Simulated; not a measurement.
Correlation energies of C$_{2}$H$_{5}$ClNOP (`OP/N=C/CCl`) by basis set

Cartesian coordinates in Å:
```
O -3.0483 0.0327 0.3627
P -1.9309 0.2253 -0.8023
N -0.4849 0.0709 0.1337
C 0.6133 -0.1933 -0.4275
C 1.8667 -0.3090 0.3727
Cl 2.7330 -1.8056 -0.0602
H -2.8191 0.4823 1.1844
H -1.8388 1.6539 -0.8434
H 0.7285 -0.3462 -1.5104
H 2.5428 0.5201 0.1544
H 1.6376 -0.3311 1.4358
```

Charge 0, multiplicity 1. The geometry is a stationary point of PBE0-D4/def2-TZVP. It is one conformer, not always the lowest. Frozen core, restricted reference, the Gaussian-basis code of the program. CBS rows extrapolate triple and quadruple zeta; past MP2 they add the triple-zeta difference.

```json
{"basis": "def2-SVP", "HF (Eh)": "-1007.77011", "MP2 corr.": "-0.86196"}
{"basis": "def2-TZVPP", "HF (Eh)": "-1008.31035", "MP2 corr.": "-1.10124"}
{"basis": "def2-QZVPP", "HF (Eh)": "-1008.34312", "MP2 corr.": "-1.18796"}
```

(1) Estimate the CCSD correlation energy and the (T) correction in each basis where they were run (hartree).

Results:

(1) 
| basis | CCSD corr. | (T) |
| --- | --- | --- |
| def2-SVP | -0.91712 | -0.02837 |
| def2-TZVPP | -1.14880 | -0.05127 |
| CBS(def2) | -1.29977 | as TZ |

Wall-clock times of runs on this molecule (11 atoms): PBE0-D4/def2-SVP single point, 1.1 s; PBE0-D4/def2-QZVPP single point, 9 s; MP2/def2-QZVPP single point, 24 s; PBE0-D4/def2-TZVP vibrational analysis, 2.8 min. They ran on 4 threads of Arm Neoverse V2. The hosts were shared with other jobs. The program was a development build.
